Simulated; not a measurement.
## hcp Mg

Level of theory: PBE (plane waves, PAW).

Run with plane-wave cutoff 500 eV, 12×10×1 k mesh (along the axes of the cell as run), Fermi–Dirac smearing 0.1 eV, scalar-relativistic PAW data made under PBE.

Cell: relaxed at this level.

```
Property                                Value
----------------------------------  ---------
surface energy of the (11-20) face  0.72 J/m²
work function of the (11-20) face     3.46 eV
```

The slab of 16 atoms is relaxed and unreconstructed.

It cost around 9 core-minutes (rough) of CPU time.
